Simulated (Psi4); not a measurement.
# CH5Si (SMILES C[SiH2]): a chain of runs, part 2 of 2

Psi4 1.11.

### Step 5. The distorted shape: a single-point energy at UTPSSh-D3(BJ)/def2-SVP (density fitting) (run 8)

Input file input.in:

```
memory 1600 MB

molecule mol {
  0 2
  C
  Si 1 1.87494
  H 1 3.283 2 110.52862
  H 1 1.091743 2 110.82834 3 119.88408
  H 1 1.091674 4 108.25734 2 -121.74112
  H 2 1.490529 1 111.77425 5 -58.24645
  H 2 1.490422 6 109.46142 1 124.39949
  symmetry c1
}

set globals {
  basis def2-SVP
  reference uks
}

set reference uhf
set stability_analysis follow
set max_attempts 5
energy('scf')
set reference uks
set stability_analysis none
set guess read
set guess_mix false

energy_value, wavefunction = energy('tpssh-d3(bj)', return_wfn=True)
```

The run is started by

```console
$ psi4 input.in input.out -n 1
```

input.out:

```text
Psi4 1.11 release

   => Loading Basis Set <=

    Name: DEF2-SVP
    Role: ORBITAL
    Keyword: BASIS

         ---------------------------------------------------------
                                   SCF
                              UHF Reference
                        1 Threads,   1525 MiB Core
         ---------------------------------------------------------

  ==> Geometry <==

    Molecular point group: c1
    Full point group: C1

    Geometry (in Angstrom), charge = 0, multiplicity = 2:

       Center              X                  Y                   Z               Mass
    ------------   -----------------  -----------------  -----------------  -----------------
         C            0.000052906912    -0.075593107997    -1.230810555066    12.000000000000
         SI           0.000052906912    -0.075593107997     0.644129444934    27.976926534650
         H            0.000052906912     2.998926999927    -2.382077294781     1.007825032230
         H            0.884773484941    -0.584002947814    -1.619000858445     1.007825032230
         H           -0.884525619079    -0.584132503502    -1.618960831185     1.007825032230
         H           -1.218092396781     0.581739748857     1.197041946359     1.007825032230
         H            1.215692990151     0.585985338124     1.197203477712     1.007825032230

  Running in c1 symmetry.

  Rotational constants: A =      1.14519  B =      0.34581  C =      0.31020 [cm^-1]
  Rotational constants: A =  34331.83975  B =  10367.11667  C =   9299.60961 [MHz]
  Nuclear repulsion =   52.055047543952355

  Charge       = 0
  Multiplicity = 2
  Electrons    = 25
  Nalpha       = 13
  Nbeta        = 12

  ==> Algorithm <==

  SCF Algorithm Type is DF.
  DIIS enabled.
  MOM disabled.
  Fractional occupation disabled.
  Guess Type is SAD.
  Energy threshold   = 1.00e-06
  Density threshold  = 1.00e-06
  Integral threshold = 1.00e-12

  ==> Primary Basis <==

  Basis Set: DEF2-SVP
    Blend: DEF2-SVP
    Number of shells: 29
    Number of basis functions: 57
    Number of Cartesian functions: 59
    Spherical Harmonics?: true
    Max angular momentum: 2

   => Loading Basis Set <=

    Name: (DEF2-SVP AUX)
    Role: JKFIT
    Keyword: DF_BASIS_SCF

  ==> Integral Setup <==

  DFHelper Memory: AOs need 0.008 GiB; user supplied 1.118 GiB.
  SCF_SUBTYPE=INCORE selected. In-core MEM_DF algorithm will be used.
  Using in-core AOs.

  ==> MemDFJK: Density-Fitted J/K Matrices <==

    J tasked:                   Yes
    K tasked:                   Yes
    wK tasked:                   No
    Memory [MiB]:              1144
    Algorithm:                 Core
    Schwarz Cutoff:           1E-12
    Mask sparsity (%):       1.0465
    Fitting Condition:        1E-10

   => Auxiliary Basis Set <=

  Basis Set: (DEF2-SVP AUX)
    Blend: DEF2-UNIVERSAL-JKFIT
    Number of shells: 93
    Number of basis functions: 293
    Number of Cartesian functions: 344
    Spherical Harmonics?: true
    Max angular momentum: 4

  Minimum eigenvalue in the overlap matrix is 1.3171793578E-02.
  Reciprocal condition number of the overlap matrix is 2.8516041062E-03.
    Using symmetric orthogonalization.

  ==> Pre-Iterations <==

  SCF Guess: Superposition of Atomic Densities via on-the-fly atomic UHF (no occupation information).

   -------------------------
    Irrep   Nso     Nmo
   -------------------------
     A         57      57
   -------------------------
    Total      57      57
   -------------------------

  ==> Iterations <==

                           Total Energy        Delta E     RMS |[F,P]|

   @DF-UHF iter SAD:  -328.47556132788242   -3.28476e+02   0.00000e+00
   @DF-UHF iter   1:  -329.26212917863791   -7.86568e-01   6.82534e-03 ADIIS/DIIS
   @DF-UHF iter   2:  -329.32007411209514   -5.79449e-02   5.80231e-03 ADIIS/DIIS
   @DF-UHF iter   3:  -329.38954226673314   -6.94682e-02   7.78072e-04 ADIIS/DIIS
   @DF-UHF iter   4:  -329.39378547683577   -4.24321e-03   3.26243e-04 ADIIS/DIIS
   @DF-UHF iter   5:  -329.39458091305715   -7.95436e-04   1.98595e-04 ADIIS/DIIS
   @DF-UHF iter   6:  -329.39525693588257   -6.76023e-04   2.01001e-04 ADIIS/DIIS
   @DF-UHF iter   7:  -329.39481127861887    4.45657e-04   1.62564e-04 ADIIS/DIIS
   @DF-UHF iter   8:  -329.39432466598964    4.86613e-04   2.65379e-05 DIIS
   @DF-UHF iter   9:  -329.39432584621193   -1.18022e-06   5.66099e-06 DIIS
   @DF-UHF iter  10:  -329.39432604937417   -2.03162e-07   1.96689e-06 DIIS
   @DF-UHF iter  11:  -329.39432608082330   -3.14491e-08   8.74497e-07 DIIS
  Energy and wave function converged.

    Negative totally symmetric eigenvalue detected: -0.113350
    Wavefunction unstable!
    Lowest UHF->UHF stability eigenvalues:
       A -0.113350

    Rotating orbitals by 0.5 * pi / 2 radians along unstable eigenvector.
    Running SCF again with the rotated orbitals.
   @DF-UHF iter  12:  -329.23575797400599   -3.29236e+02   4.43034e-03 ADIIS/DIIS
   @DF-UHF iter  13:  -329.39509259461676   -1.59335e-01   1.72269e-03 ADIIS/DIIS
   @DF-UHF iter  14:  -329.42024376610112   -2.51512e-02   5.75838e-04 ADIIS/DIIS
   @DF-UHF iter  15:  -329.42381752505190   -3.57376e-03   2.53432e-04 ADIIS/DIIS
   @DF-UHF iter  16:  -329.42443266136485   -6.15136e-04   1.25699e-04 ADIIS/DIIS
   @DF-UHF iter  17:  -329.42459184745252   -1.59186e-04   4.61213e-05 DIIS
   @DF-UHF iter  18:  -329.42460973301240   -1.78856e-05   1.92948e-05 DIIS
   @DF-UHF iter  19:  -329.42461336160807   -3.62860e-06   6.75361e-06 DIIS
   @DF-UHF iter  20:  -329.42461381370651   -4.52098e-07   2.44638e-06 DIIS
   @DF-UHF iter  21:  -329.42461387263205   -5.89255e-08   8.07086e-07 DIIS
    Wavefunction stable under totally symmetric rotations.
    Lowest totally symmetric eigenvalue: 0.144386
    Lowest UHF->UHF stability eigenvalues:
       A 0.144386

    Stability analysis over.

  ==> Post-Iterations <==

   @Spin Contamination Metric:   7.805284401E-01
   @S^2 Expected:                7.500000000E-01
   @S^2 Observed:                1.530528440E+00
   @S   Expected:                5.000000000E-01
   @S   Observed:                5.000000000E-01

    Orbital Energies [Eh]
    ---------------------

    Alpha Occupied:

       1A    -68.755083     2A    -11.252154     3A     -6.125805
       4A     -4.237041     5A     -4.236811     6A     -4.229741
       7A     -0.936960     8A     -0.657531     9A     -0.578740
      10A     -0.495343    11A     -0.476034    12A     -0.470638
      13A     -0.417459

    Alpha Virtual:

      14A      0.060596    15A      0.170443    16A      0.220072
      17A      0.232259    18A      0.251942    19A      0.264280
      20A      0.330261    21A      0.467601    22A      0.529060
      23A      0.571770    24A      0.575173    25A      0.619351
      26A      0.640476    27A      0.722499    28A      0.731663
      29A      0.744709    30A      0.780445    31A      0.827127
      32A      0.863235    33A      0.881123    34A      0.909558
      35A      0.960836    36A      1.141017    37A      1.155272
      38A      1.499610    39A      1.593097    40A      1.604236
      41A      1.604923    42A      1.624750    43A      1.727151
      44A      1.838872    45A      1.840862    46A      1.904719
      47A      1.913338    48A      1.977825    49A      2.202075
      50A      2.219202    51A      2.315770    52A      2.461626
      53A      2.494065    54A      2.536374    55A      2.696681
      56A      3.101176    57A      3.262510

    Beta Occupied:

       1A    -68.760599     2A    -11.229168     3A     -6.134093
       4A     -4.249508     5A     -4.240767     6A     -4.240750
       7A     -0.873311     8A     -0.686915     9A     -0.565463
      10A     -0.477234    11A     -0.459377    12A     -0.341331

    Beta Virtual:

      13A      0.063957    14A      0.110211    15A      0.172860
      16A      0.188729    17A      0.231808    18A      0.258045
      19A      0.260642    20A      0.316747    21A      0.464791
      22A      0.512302    23A      0.556361    24A      0.587785
      25A      0.628624    26A      0.690173    27A      0.719254
      28A      0.721282    29A      0.779505    30A      0.834722
      31A      0.851582    32A      0.866744    33A      0.896863
      34A      0.925760    35A      0.972882    36A      1.144466
      37A      1.148928    38A      1.521938    39A      1.625294
      40A      1.722158    41A      1.735425    42A      1.735956
      43A      1.745360    44A      1.833242    45A      1.845418
      46A      1.905015    47A      1.938786    48A      1.976855
      49A      2.237216    50A      2.238291    51A      2.321183
      52A      2.465503    53A      2.534996    54A      2.566125
      55A      2.714078    56A      3.114342    57A      3.276654

    Final Occupation by Irrep:
              A
    DOCC [    12 ]
    SOCC [     1 ]
    NA   [    13 ]
    NB   [    12 ]

  @DF-UHF Final Energy:  -329.42461387263205

   => Energetics <=

    Nuclear Repulsion Energy =             52.0550475439523552
    One-Electron Energy =                -557.8314422553430632
    Two-Electron Energy =                 176.3517808387586570
    Total Energy =                       -329.4246138726320510

  UHF NO Occupations:
  HONO-2 :   11  A 1.9975144
  HONO-1 :   12  A 1.4792049
  HONO-0 :   13  A 1.0000000
  LUNO+0 :   14  A 0.5207951
  LUNO+1 :   15  A 0.0024856
  LUNO+2 :   16  A 0.0011405
  LUNO+3 :   17  A 0.0007814

Computation Completed

Properties will be evaluated at   0.000000,   0.000000,   0.000000 [a0]

Properties computed using the SCF density matrix

 Multipole Moments:

 ------------------------------------------------------------------------------------
     Multipole            Electronic (a.u.)      Nuclear  (a.u.)        Total (a.u.)
 ------------------------------------------------------------------------------------

 L = 1.  Multiply by 2.5417464519 to convert [e a0] to [Debye]
 Dipole X            :          0.0023864           -0.0019663            0.0004201
 Dipole Y            :         -3.1556877            2.8093698           -0.3463179
 Dipole Z            :          3.0247779           -3.0100402            0.0147377
 Magnitude           :                                                    0.3466316

 ------------------------------------------------------------------------------------

	total time  =          2 seconds =       0.03 minutes

   => Loading Basis Set <=

    Name: DEF2-SVP
    Role: ORBITAL
    Keyword: BASIS

   => TPSSH-D3(BJ): Empirical Dispersion <=

        s6 =       1.000000
        s8 =       2.238200
        a1 =       0.452900
        a2 =       4.655000

         ---------------------------------------------------------
                                   SCF
                              UKS Reference
                        1 Threads,   1525 MiB Core
         ---------------------------------------------------------

  ==> Geometry <==

    Molecular point group: c1
    Full point group: C1

    Geometry (in Angstrom), charge = 0, multiplicity = 2:

       Center              X                  Y                   Z               Mass
    ------------   -----------------  -----------------  -----------------  -----------------
         C            0.000052906912    -0.075593107997    -1.230810555066    12.000000000000
         SI           0.000052906912    -0.075593107997     0.644129444934    27.976926534650
         H            0.000052906912     2.998926999927    -2.382077294781     1.007825032230
         H            0.884773484941    -0.584002947814    -1.619000858445     1.007825032230
         H           -0.884525619079    -0.584132503502    -1.618960831185     1.007825032230
         H           -1.218092396781     0.581739748857     1.197041946359     1.007825032230
         H            1.215692990151     0.585985338124     1.197203477712     1.007825032230

  Running in c1 symmetry.

  Rotational constants: A =      1.14519  B =      0.34581  C =      0.31020 [cm^-1]
  Rotational constants: A =  34331.83975  B =  10367.11667  C =   9299.60961 [MHz]
  Nuclear repulsion =   52.055047543952355

  Charge       = 0
  Multiplicity = 2
  Electrons    = 25
  Nalpha       = 13
  Nbeta        = 12

  ==> Algorithm <==

  SCF Algorithm Type is DF.
  DIIS enabled.
  MOM disabled.
  Fractional occupation disabled.
  Guess Type is READ.
  Energy threshold   = 1.00e-06
  Density threshold  = 1.00e-06
  Integral threshold = 1.00e-12

  ==> Primary Basis <==

  Basis Set: DEF2-SVP
    Blend: DEF2-SVP
    Number of shells: 29
    Number of basis functions: 57
    Number of Cartesian functions: 59
    Spherical Harmonics?: true
    Max angular momentum: 2

  ==> DFT Potential <==

   => LibXC <=

    Version 7.1.2

   => Composite Functional: TPSSH-D3BJ2B <=

    TPSSh-d3bj2b Hyb-GGA Exchange-Correlation Functional

    Deriv               =              1
    GGA                 =           TRUE
    Meta                =           TRUE

    Exchange Hybrid     =           TRUE
    MP2 Hybrid          =          FALSE

   => Exchange Functionals <=

    0.9000   Tao, Perdew, Staroverov & Scuseria

   => Exact (HF) Exchange <=

    0.1000               HF

   => Correlation Functionals <=

    1.0000   Tao, Perdew, Staroverov & Scuseria

   => LibXC Density Thresholds  <==

    XC_HYB_MGGA_XC_TPSSH:  1.00E-15

   => Molecular Quadrature <=

    Radial Scheme          =       TREUTLER
    Pruning Scheme         =           NONE
    Nuclear Scheme         =       TREUTLER

    Blocking Scheme        =         OCTREE
    BS radius alpha        =              1
    Pruning alpha          =              1
    Radial Points          =             75
    Spherical Points       =            302
    Total Points           =         152883
    Total Blocks           =           1217
    Max Points             =            256
    Max Functions          =             57
    Weights Tolerance      =       1.00E-15

   => Loading Basis Set <=

    Name: (DEF2-SVP AUX)
    Role: JKFIT
    Keyword: DF_BASIS_SCF

   => Loading Basis Set <=

    Name: DEF2-SVP
    Role: ORBITAL
    Keyword: BASIS

  Reading orbitals from file scr/input.mol.1063538.180.npy, no projection.

  ==> Integral Setup <==

  DFHelper Memory: AOs need 0.008 GiB; user supplied 0.598 GiB.
  SCF_SUBTYPE=INCORE selected. In-core MEM_DF algorithm will be used.
  Using in-core AOs.

  ==> MemDFJK: Density-Fitted J/K Matrices <==

    J tasked:                   Yes
    K tasked:                   Yes
    wK tasked:                   No
    Memory [MiB]:               612
    Algorithm:                 Core
    Schwarz Cutoff:           1E-12
    Mask sparsity (%):       1.0465
    Fitting Condition:        1E-10

   => Auxiliary Basis Set <=

  Basis Set: (DEF2-SVP AUX)
    Blend: DEF2-UNIVERSAL-JKFIT
    Number of shells: 93
    Number of basis functions: 293
    Number of Cartesian functions: 344
    Spherical Harmonics?: true
    Max angular momentum: 4

  Cached 100.0% of DFT collocation blocks in 0.520 [GiB].

  Minimum eigenvalue in the overlap matrix is 1.3171793578E-02.
  Reciprocal condition number of the overlap matrix is 2.8516041062E-03.
    Using symmetric orthogonalization.

  ==> Pre-Iterations <==

  SCF Guess: Orbitals guess was supplied from a previous computation.

   -------------------------------------------------------
    Irrep   Nso     Nmo     Nalpha   Nbeta   Ndocc  Nsocc
   -------------------------------------------------------
     A         57      57      13      12      12       1
   -------------------------------------------------------
    Total      57      57      13      12      12       1
   -------------------------------------------------------

  ==> Iterations <==

                           Total Energy        Delta E     RMS |[F,P]|

   @DF-UKS iter   0:  -330.29823703844107   -3.30298e+02   2.24675e-03
   @DF-UKS iter   1:  -330.31285235492356   -1.46153e-02   6.48419e-04 ADIIS/DIIS
   @DF-UKS iter   2:  -330.31394724159594   -1.09489e-03   7.69729e-04 ADIIS/DIIS
   @DF-UKS iter   3:  -330.31526433796216   -1.31710e-03   3.29844e-04 ADIIS/DIIS
   @DF-UKS iter   4:  -330.31577710604881   -5.12768e-04   1.48594e-04 ADIIS/DIIS
   @DF-UKS iter   5:  -330.31624724816527   -4.70142e-04   5.30604e-05 DIIS
   @DF-UKS iter   6:  -330.31638505830455   -1.37810e-04   2.32977e-05 DIIS
   @DF-UKS iter   7:  -330.31641673632942   -3.16780e-05   1.22057e-05 DIIS
   @DF-UKS iter   8:  -330.31642805566355   -1.13193e-05   6.17325e-06 DIIS
   @DF-UKS iter   9:  -330.31643041430090   -2.35864e-06   4.22605e-06 DIIS
[... 80 lines of further cycles ...]
   @DF-UKS iter  90:  -330.31643021617310    7.82233e-07   5.16276e-06 DIIS
   @DF-UKS iter  91:  -330.31643107248453   -8.56311e-07   2.87964e-06 DIIS
   @DF-UKS iter  92:  -330.31643134071015   -2.68226e-07   2.86226e-06 DIIS
   @DF-UKS iter  93:  -330.31643131747211    2.32380e-08   2.94626e-06 DIIS
   @DF-UKS iter  94:  -330.31643139233466   -7.48626e-08   2.97868e-06 DIIS
   @DF-UKS iter  95:  -330.31643163523722   -2.42903e-07   3.50717e-06 DIIS
   @DF-UKS iter  96:  -330.31643144087849    1.94359e-07   3.06107e-06 DIIS
   @DF-UKS iter  97:  -330.31643115874067    2.82138e-07   2.62205e-06 DIIS
   @DF-UKS iter  98:  -330.31643119562915   -3.68885e-08   2.61247e-06 DIIS
   @DF-UKS iter  99:  -330.31643132648139   -1.30852e-07   2.92138e-06 DIIS
```

Wall time 3 min (1 thread of AMD EPYC 7R43 (Zen 3), shared host).

The run was cut off at its time limit.

### Step 6. All runs side by side

```
run                start       partner  energy (Eh)  dipole moment (D)  HOMO energy (eV)  LUMO energy (eV)  wall time
  1                    –          base  -330.465621               0.88             -5.38             -2.64       22 s
  2  stable UHF solution  C1–H3 0.93 Å  -330.439847               0.91             -5.39             -2.63       20 s
  3  stable UHF solution  C1–H3 1.26 Å  -330.455133               0.81             -5.39             -2.68       20 s
  4  stable UHF solution  C1–H3 1.42 Å  -330.431938               0.70             -5.42             -2.74       21 s
  5  stable UHF solution  C1–H3 1.64 Å  -330.397271               0.61             -5.52             -2.88       23 s
  6  stable UHF solution  C1–H3 1.97 Å  -330.356250               0.91             -5.85             -2.97       25 s
  7  stable UHF solution  C1–H3 2.41 Å  -330.331809               1.42             -6.19             -3.17       22 s
  8  stable UHF solution  C1–H3 3.28 Å      timeout                  –                 –                 –      3 min
```

### Step 7. Summary of results

The summary covers parts 1 to 2.

| quantity | value |
| --- | --- |
| distorted shape, run 7: total energy | -330.33181 Eh |
| distorted shape, run 7: dipole moment | 1.42 D |
| distorted shape, run 7: HOMO energy (highest over α and β) | -6.19 eV |
| distorted shape, run 7: LUMO energy (lowest over α and β) | -3.17 eV |
| distorted shape, run 7: dispersion energy | -12.50 kJ/mol |
| distorted shape, run 7: ⟨S²⟩ | 0.984 |
| energy change with the C1–H3 bond stretched from 1.094 to 1.641 Å | 1.860 eV |
| energy change with the C1–H3 bond stretched from 1.094 to 2.407 Å | 3.641 eV |
| energy change with the C1–H3 bond stretched from 1.094 to 1.423 Å | 0.917 eV |
| energy change with the C1–H3 bond stretched from 1.094 to 1.259 Å | 0.285 eV |
| energy change with the C1–H3 bond shortened from 1.094 to 0.930 Å | 0.701 eV |
| energy change with the C1–H3 bond stretched from 1.094 to 1.970 Å | 2.976 eV |

What this shows: With the C1–H3 bond stretched from 1.094 to 1.641 Å the energy rises by 1.86 eV (179 kJ/mol). The first shape isn't relaxed at this level, so the change isn't measured from a minimum. With the C1–H3 bond stretched from 1.094 to 2.407 Å the energy rises by 3.64 eV (351 kJ/mol). With the C1–H3 bond stretched from 1.094 to 1.423 Å the energy rises by 0.92 eV (21.1 kcal/mol). With the C1–H3 bond stretched from 1.094 to 1.259 Å the energy rises by 0.29 eV (6.6 kcal/mol). With the C1–H3 bond shortened from 1.094 to 0.930 Å the energy rises by 0.70 eV (16.2 kcal/mol). With the C1–H3 bond stretched from 1.094 to 1.970 Å the energy rises by 2.98 eV (287 kJ/mol). The lowest energy is that of run 1; the highest lies 3.641 eV above it. Spin contamination of the reference: run 7 ⟨S²⟩ = 0.98, run 6 ⟨S²⟩ = 0.89. All runs together took 5.5 min, the longest 3 min. 1 of the 8 runs did not end normally.
